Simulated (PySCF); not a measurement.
## Vertical ionisation from total energies

System: lithium hydride (HLi), singlet, at a GFN2-xTB geometry (such geometries of metal compounds can be far from the true shape). Level: PySCF with HF/STO-3G. Sums are taken with unrounded values, so a last digit can differ.

Total energies at one geometry, open shells unrestricted:

```tsv
state	E (Eh)
charge +0, multiplicity 1	-7.85895
charge +1, multiplicity 2	-7.59409
charge +0, multiplicity 3	-7.74870
```

The neutral's highest filled level lies at -8.25 eV.

Q: Work out the vertical ionisation energy, the singlet-triplet gap and compare with the orbital energy.

A: IP = E(+1) - E(0) = 0.26486 Eh × 27.2114 eV/Eh = 7.21 eV. The triplet lies 0.11025 Eh = 3.00 eV above the singlet. The orbital estimate -ε(HOMO) = 8.25 eV lies 1.04 eV above this method's own energy difference, as frozen orbitals leave out the cation's relaxation. All are values of this method in this basis, for the states on which the SCF converged; none is measured.
